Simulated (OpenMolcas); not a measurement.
# SO2 (sulfur dioxide), step by step

Aim: a single-point energy (singlet SO2, HF/ANO-S-MB), then a single-point energy (singlet SO2, CASSCF(18,12)/ANO-S-VDZ), then the energy (singlet SO2, CASPT2(18,12)/ANO-S-VDZ), then the energy (singlet SO2, CASPT2(18,12)/ANO-S-VDZ) of O2S. 

The results are computed with OpenMolcas 26.06.

### 1 The molecule

SO2: 3 atoms, total charge 0, spin state singlet. As SMILES, `O=S=O`. Geometry: relaxed at PBE0-D4/def2-TZVP.

Bond lengths: O1–S2 1.431 Å, S2–O3 1.431 Å. Angles: O1–S2–O3 118.9°.

### 2 The energy at HF/ANO-S-MB (run 1)

step1.inp

```
* O2S Hartree-Fock

&GATEWAY
  Coord
  3
  bohr
  O     -1.84138693     1.22057410    -0.86834805
  S      0.50931899     0.67535032     0.35298194
  O      1.33206795    -1.89592443     0.51536611
  Basis
  ANO-S-MB
  Group
  NoSym

&SEWARD

&SCF
  PrOrbitals
  1 1
```

Run with:

```sh
$ export MOLCAS_MEM=1860
$ pymolcas step1.inp > step1.log
```

The program printed, shortened:

```text
--- Start Module: gateway ---
[...]
--- Stop Module: gateway /rc=_RC_ALL_IS_WELL_ ---
--- Start Module: seward ---
[...]
      Basis functions           19
--- Stop Module: seward /rc=_RC_ALL_IS_WELL_ ---
--- Start Module: scf ---
[...]
       Convergence after  10 Iterations
[...]
::    Total SCF energy                               -546.6900800784
[...]
      Total spin, S                                     0.0000000000
[...]
      Total electronic charge=   32.000000
      Total            charge=   -0.000000
[...]
      Dipole Moment (debye):
      Origin of the operator (angstrom)=    0.0673    0.0893    0.0467
                   X=  1.1755E+00               Y=  1.5587E+00               Z=  8.1466E-01           Total=  2.1154E+00
      Quadrupole Moment (debye*angstrom):
[...]
--- Stop Module: scf /rc=_RC_ALL_IS_WELL_ ---
[...]
```

Wall time 1.9 s (1 thread of Arm Neoverse V1, shared host); peak memory 0.37 GiB.

### 3 A single-point energy at CASSCF(18,12)/ANO-S-VDZ (RICD fitting) (run 2)

step2.inp

```
* O2S CASSCF
&gateway
coord
3
bohr
O     -1.84138693     1.22057410    -0.86834805
S      0.50931899     0.67535032     0.35298194
O      1.33206795    -1.89592443     0.51536611
basis = ANO-S-MB
group = NoSym
&seward
&rasscf
fileorb = $CurrDir/step1.ScfOrb
spin = 1
nactel = 18 0 0
inactive = 7
ras2 = 12
orblisting = Nothing
>>> COPY $Project.RunFile RUNFIL1
>>> COPY $Project.RasOrb INPORB
&gateway
coord
3
bohr
O     -1.84138693     1.22057410    -0.86834805
S      0.50931899     0.67535032     0.35298194
O      1.33206795    -1.89592443     0.51536611
basis = ANO-S-VDZ
group = NoSym
ricd
&seward
>>> COPY $Project.RunFile RUNFIL2
&expbas
&rasscf
fileorb = $Project.ExpOrb
spin = 1
nactel = 18 0 0
inactive = 7
ras2 = 12
orblisting = Nothing
orbappear = Compact
```

Run with:

```sh
$ export MOLCAS_MEM=1860
$ pymolcas step2.inp > step2.log
```

The program printed, shortened:

```text
--- Start Module: gateway ---
[...]
--- Stop Module: gateway /rc=_RC_ALL_IS_WELL_ ---
[...]
      Basis functions           19
[...]
      Number of active orbitals                 12
[...]
      Spin quantum number                      0.0
[...]
      Active orbitals                           12
[...]
      Number of CSFs                         15730
[...]
      Number of root(s) required                 1
[...]
      Convergence after  5 iterations
[...]
      printout of CI-coefficients larger than  0.05 for root  1
      energy=    -546.879844
      conf/sym  111111111111     Coeff  Weight
             1  222222222000   0.92103 0.84830
             5  222222220200  -0.25596 0.06552
            16  222222u2dud0  -0.09826 0.00966
            21  222222u2udd0  -0.10442 0.01090
            36  222222022020  -0.06683 0.00447
            55  2222222udu0d  -0.07952 0.00632
[...]
      Natural orbitals and occupation numbers for root  1
      sym 1:   1.998604   1.998170   1.996828   1.988348   1.976623   1.989478   1.951389   1.961904   1.814729   0.212994
               0.063068   0.047864
[...]
::    RASSCF root number  1 Total energy:   -546.87984381
[...]
      Basis functions           31
[...]
--- Start Module: expbas ---
[...]
--- Stop Module: expbas /rc=_RC_ALL_IS_WELL_ ---
--- Start Module: rasscf ---
[...]
      Convergence after 10 iterations
[...]
      Natural orbitals and occupation numbers for root  1
      sym 1:   1.998891   1.998634   1.996327   1.987626   1.973740   1.988906   1.957640   1.967210   1.889089   0.141276
               0.056831   0.043830
[...]
::    RASSCF root number  1 Total energy:   -547.10947951
[...]
      Total electronic charge=   32.000000
      Total            charge=   -0.000000
[...]
      Dipole Moment (debye):
      Origin of the operator (angstrom)=    0.0673    0.0893    0.0467
                   X=  1.1943E+00               Y=  1.5837E+00               Z=  8.2774E-01           Total=  2.1494E+00
      Quadrupole Moment (debye*angstrom):
[...]
--- Stop Module: rasscf /rc=_RC_ALL_IS_WELL_ ---
[...]
```

Run time: 21 s. Hardware: 1 thread of Arm Neoverse V1, shared host; peak memory 0.37 GiB.

Run 3 isn't shown in full; the table further down has it.

### 4 The distorted shape: a single-point energy at CASPT2(18,12)/ANO-S-VDZ (RICD fitting, ipea shift 0.25 Eh, pt2 variant SS) (run 4)

step4.inp

```
* O2S CASPT2

&GATEWAY
 Coord
 3
 angstrom
 O       -2.840329       1.078680      -1.428960
 S        0.269520       0.357380       0.186790
 O        0.704900      -1.003280       0.272720
 Basis
 ANO-S-VDZ
 Group
 NoSym
 RICD

&SEWARD

&RASSCF
 FileOrb
 $CurrDir/step2.RasOrb
 Spin
 1
 Nactel
 18 0 0
 Inactive
 7
 Ras2
 12
 OrbListing
 Nothing
 OrbAppear
 Compact

&CASPT2
 Imaginary
 0.2
```

Run with:

```sh
$ export MOLCAS_MEM=1860
$ pymolcas step4.inp > step4.log
```

The program printed:

```text
--- Start Module: gateway ---

                                              &GATEWAY

                       available to each process: 1.9 GB of memory, 1 thread

++    Symmetry information:
      ---------------------

                    Character Table for C1

                             E
                    a        1  x, y, xy, Rz, z, xz, Ry, yz, Rx, I
--

++    Basis set information:
      ----------------------

      Basis set label: O.ANO-S...3S2P.

      Electronic valence basis set:
      ------------------
      Associated Effective Charge   8.000000 au
      Associated Actual Charge      8.000000 au
      Nuclear Model: Point charge

      Shell  nPrim  nBasis  Cartesian Spherical Contaminant
         s      10       3        X
         p       6       2        X

      Basis set label: S.ANO-S...4S3P.

      Electronic valence basis set:
      ------------------
      Associated Effective Charge  16.000000 au
      Associated Actual Charge     16.000000 au
      Nuclear Model: Point charge

      Shell  nPrim  nBasis  Cartesian Spherical Contaminant
         s      13       4        X
         p      10       3        X

      Basis set label: O.ANO-S...3S2P.

      Electronic valence basis set:
      ------------------
      Associated Effective Charge   8.000000 au
      Associated Actual Charge      8.000000 au
      Nuclear Model: Point charge

      Shell  nPrim  nBasis  Cartesian Spherical Contaminant
         s      10       3        X
         p       6       2        X
--

++    Molecular structure info:
      -------------------------

                    ************************************************
                    **** Cartesian Coordinates / bohr, angstrom ****
                    ************************************************

     Center  Label                x              y              z                     x              y              z
        1      O1              -5.367444       2.038410      -2.700343             -2.840329       1.078680      -1.428960
        2      S2               0.509319       0.675350       0.352982              0.269520       0.357380       0.186790
        3      O3               1.332068      -1.895924       0.515366              0.704900      -1.003280       0.272720

                    ***************************************
                    *    InterNuclear Distances / bohr    *
                    ***************************************

               1 O1            2 S2            3 O3
    1 O1       0.000000
    2 S2       6.761440        0.000000
    3 O3       8.408521        2.704577        0.000000

                    *******************************************
                    *    InterNuclear Distances / angstrom    *
                    *******************************************

               1 O1            2 S2            3 O3
    1 O1       0.000000
    2 S2       3.578000        0.000000
    3 O3       4.449598        1.431201        0.000000
--

            Nuclear Potential Energy             73.86937989 au

--- Stop Module: gateway /rc=_RC_ALL_IS_WELL_ ---

--- Start Module: seward ---

                                              &SEWARD

                       available to each process: 1.9 GB of memory, 1 thread

               SEWARD will generate:
                  Multipole Moment integrals up to order  2
                  Kinetic Energy integrals
                  Nuclear Attraction integrals (point charge)
                  One-Electron Hamiltonian integrals
                  Velocity integrals
                  Orbital angular momentum around ( -0.7545   0.3732  -0.3700 )
                  Velocity quadrupole around ( -0.7545   0.3732  -0.3700 )
                  RI decomposed two-electron repulsion integrals stored Cholesky style
                   - acCD auxiliary basis
                   - CD Threshold:   1.00E-04

                   Integrals are discarded if absolute value <: 1.00E-14
                   Integral cutoff threshold is set to       <: 1.00E-16

            Nuclear Potential Energy             73.86937989 au

      Basis set specifications :
      Symmetry species         a
      Basis functions           31

--- Stop Module: seward /rc=_RC_ALL_IS_WELL_ ---

--- Start Module: rasscf ---

                                              &RASSCF

                       available to each process: 1.9 GB of memory, 1 thread

      Header of the ONEINT file:
      --------------------------

      OrdInt status: non-squared

      Cartesian coordinates in angstrom:
      -----------------------------------------------------
      No.  Label        X            Y            Z
      -----------------------------------------------------
       1   O1        -2.84032900   1.07868000  -1.42896000
       2   S2         0.26952000   0.35738000   0.18679000
       3   O3         0.70490000  -1.00328000   0.27272000
      -----------------------------------------------------
      Nuclear repulsion energy =   73.86937989

++    Wave function specifications:
      -----------------------------

      Number of closed shell electrons          14
      Number of electrons in active shells      18
      Max number of holes in RAS1 space          0
      Max nr of electrons in RAS3 space          0
      Number of inactive orbitals                7
      Number of active orbitals                 12
      Number of secondary orbitals              12
      Spin quantum number                      0.0
      State symmetry                             1
--

++    Orbital specifications:
      -----------------------

      Symmetry species                           1
                                                 a
      Frozen orbitals                            0
      Inactive orbitals                          7
      Active orbitals                           12
      RAS1 orbitals                              0
      RAS2 orbitals                             12
      RAS3 orbitals                              0
      Secondary orbitals                        12
      Deleted orbitals                           0
      Number of basis functions                 31
--

++    CI expansion specifications:
      ----------------------------

      Number of CSFs                         15730
      Number of spin combinations            24310
      Number of determinants                 48400
      Number of root(s) required                 1
      Root chosen for geometry opt.              1
      CI root used                               1

      highest root included in the CI            1
      max. size of the explicit Hamiltonian    200
--

++    Optimization specifications:
      ----------------------------

      RASSCF algorithm: LK RI/DF
      Maximum number of macro iterations       200
      Maximum number of SX iterations          100
      Threshold for RASSCF energy            1.000E-08
      Threshold for max MO rotation          1.000E-01
      Threshold for max BLB element          1.000E-04
      Level shift parameter                  5.000E-01
      Make Quasi-Newton update
--

      The MO-coefficients are taken from the file:
      step2.RasOrb
      Title: RASSCF average (pseudo-natural) orbitals

      Total molecular charge    0.00

      ************************************************************************************************************************
      *                                            Wave function control section                                             *
      ************************************************************************************************************************

                                         RASSCF iterations: Energy and convergence statistics
                                         ----------------------------------------------------

          iter iter root      energy       change     param      element    value   shift minimum  type update hh:mm:ss
        No convergence in the CI section: MAXJT will be increased to                    24
 Nr of preliminary CI iterations:  11
        1   2   82    1  -546.94657978    0.00E+00   1.52E-01*  17  27 1 -1.32E-01*  0.00   0.00    SX    NO    0:00:03
        2   8   81    1  -547.10941132   -1.63E-01* -2.88E-02   13  29 1  2.77E-02*  0.00   0.00    SX    NO    0:00:01
        3   3   70    1  -547.11520530   -5.79E-03* -1.08E-02   14  24 1  7.12E-03*  0.00   0.00    SX    NO    0:00:01
        4   6   55    1  -547.11568525   -4.80E-04*  5.15E-03   16  20 1  2.98E-03*  0.00   0.00    SX    NO    0:00:01
        5   7   52    1  -547.11576329   -7.80E-05*  1.89E-03   16  20 1 -1.61E-03*  0.00   0.71    QN   YES    0:00:01
        6  15   52    1  -547.11578406   -2.08E-05* -1.29E-03    3  18 1 -9.49E-04*  0.00   1.02    QN   YES    0:00:02
        7  13   48    1  -547.11578538   -1.32E-06* -2.46E-03    3  18 1 -6.43E-04*  0.00   1.68    QN   YES    0:00:02
        8  17   65    1  -547.11578749   -2.11E-06*  4.17E-03    2  15 1 -8.01E-04*  0.00   1.44    QN   YES    0:00:03
        9  15   51    1  -547.11578880   -1.30E-06*  1.48E-03    2  15 1 -1.20E-03*  0.00   0.94    QN   YES    0:00:02
       10  12   52    1  -547.11578999   -1.19E-06*  2.19E-03    2  15 1 -8.64E-04*  0.00   2.50    LS   YES    0:00:02
       11  13   49    1  -547.11579096   -9.72E-07*  3.44E-03    3  15 1 -6.08E-04*  0.00   1.82    QN   YES    0:00:02
       12  13   48    1  -547.11579173   -7.69E-07*  4.16E-03    3  18 1 -6.07E-04*  0.00   1.85    QN   YES    0:00:02
       13  13   48    1  -547.11579251   -7.77E-07*  6.03E-03    3  18 1 -5.40E-04*  0.00   2.50    LS   YES    0:00:02
       14  12   65    1  -547.11579288   -3.66E-07*  4.94E-03    3  18 1 -6.33E-04*  0.00   0.95    QN   YES    0:00:02
       15  10   52    1  -547.11579348   -6.04E-07*  7.13E-03    3  18 1 -3.83E-04*  0.00   2.50    LS   YES    0:00:02
       16  10   48    1  -547.11579401   -5.24E-07*  1.01E-02    5  15 1 -2.50E-04*  0.00   2.50    LS   YES    0:00:02
       17  10   48    1  -547.11579428   -2.75E-07*  1.09E-02    5  15 1 -3.90E-04*  0.00   1.05    QN   YES    0:00:02
       18   9   47    1  -547.11579489   -6.06E-07*  3.98E-02    5  15 1 -3.86E-04*  0.00   2.50    QN   YES    0:00:01
       19  10   50    1  -547.11579648   -1.59E-06*  7.59E-02    1  18 1 -4.94E-04*  0.00   2.50    QN   YES    0:00:02
       20  10   54    1  -547.11579885   -2.37E-06*  1.36E-01*   4  18 1 -1.11E-03*  0.00   1.44    QN   YES    0:00:02
       21  12   60    1  -547.11580372   -4.87E-06*  1.48E-01*   4  18 1 -1.90E-03*  0.00   1.80    QN   YES    0:00:02
       22  11   69    1  -547.11580805   -4.33E-06*  1.36E-01*  13  25 1 -2.82E-03*  0.00   1.11    QN   YES    0:00:02
       23  12   73    1  -547.11581185   -3.81E-06*  6.98E-02   13  24 1 -2.67E-03*  0.00   0.82    QN   YES    0:00:02
       24  10   80    1  -547.11582166   -9.80E-06* -7.56E-02   11  22 1  1.93E-03*  0.00   2.47    QN   YES    0:00:02
       25  13   62    1  -547.11583953   -1.79E-05*  1.37E-01*  13  24 1  1.62E-03*  0.00   1.88    QN   YES    0:00:02
       26  10   58    1  -547.11584789   -8.37E-06* -6.95E-02   13  24 1  2.19E-03*  0.00   1.29    QN   YES    0:00:02
       27  13   77    1  -547.11585426   -6.36E-06*  6.06E-02    5  18 1  3.02E-03*  0.00   1.07    QN   YES    0:00:02
[... 12 lines of this table left out ...]
       40   2  101    1  -547.11590414   -1.41E-08*  8.53E-04    5  19 1  5.06E-05   0.00   1.16    QN   YES    0:00:01
       41   2  101    1  -547.11590415   -1.07E-08*  2.07E-03    5  19 1  3.24E-05   0.00   1.85    QN   YES    0:00:01
       42   3  101    1  -547.11590417   -1.74E-08*  2.80E-03    1  16 1  3.66E-05   0.00   1.65    QN   YES    0:00:01
       43   4  101    1  -547.11590419   -2.13E-08*  3.87E-03    5  30 1 -4.19E-05   0.00   1.88    QN   YES    0:00:01
       44   5  101    1  -547.11590422   -2.94E-08*  4.42E-03    5  30 1 -5.94E-05   0.00   1.88    QN   YES    0:00:01
       45   6  101    1  -547.11590425   -3.61E-08*  5.10E-03   13  21 1  7.78E-05   0.00   2.02    QN   YES    0:00:01
       46   7  101    1  -547.11590430   -5.13E-08*  4.40E-03   13  21 1  1.25E-04*  0.00   2.05    QN   YES    0:00:01
       47   8  101    1  -547.11590437   -6.81E-08*  4.01E-03   13  21 1  1.55E-04*  0.00   2.26    QN   YES    0:00:02
       48   9  101    1  -547.11590448   -1.04E-07*  3.68E-03   13  21 1  1.58E-04*  0.00   2.50    QN   YES    0:00:02
       49  11  101    1  -547.11590462   -1.49E-07*  5.35E-03    1  15 1  1.33E-04*  0.00   2.50    LS   YES    0:00:02
       50  11  101    1  -547.11590466   -3.05E-08*  4.28E-03    1  14 1  2.54E-04*  0.00   0.63    QN   YES    0:00:02
       51   7  101    1  -547.11590478   -1.28E-07*  6.19E-03    1  14 1  1.55E-04*  0.00   2.50    LS   YES    0:00:01
       52   8  101    1  -547.11590486   -7.57E-08*  2.42E-03    5  22 1 -5.83E-05   0.00   1.08    QN   YES    0:00:02
```

Wall time 1.9 min (1 thread of Arm Neoverse V1, shared host).

The run was cut off at its time limit.

### 5 Overview of the runs

```csv
run,level,frozen core orbitals,integral approximation,partner,energy (Eh),dipole moment (D) of the reference,wall time
1,HF/ANO-S-MB,–,none,base,-546.690080,2.12,1.9 s
2,"CASSCF(18,12)/ANO-S-VDZ (RICD fitting)",–,RICD,base,-547.109480,2.15,21 s
3,"CASPT2(18,12)/ANO-S-VDZ (RICD fitting, ipea shift 0.25 Eh, pt2 variant SS)",7,RICD,base,-547.269843,2.15,32 s
4,"CASPT2(18,12)/ANO-S-VDZ (RICD fitting, ipea shift 0.25 Eh, pt2 variant SS)",default,RICD,O1–S2 3.58 Å,timeout,–,1.9 min
```

### 6 Outcome

| quantity | value |
| --- | --- |
| run 3, CASPT2(18,12)/ANO-S-VDZ: total energy | -547.26984 Eh |
| run 3, CASPT2(18,12)/ANO-S-VDZ: dipole moment (CASSCF density) | 2.15 D |

**Reading.** In run 1 the basis is minimal, so the values are rough. All runs together took 2.8 min, the longest 1.9 min. 1 of the 4 runs did not end normally.
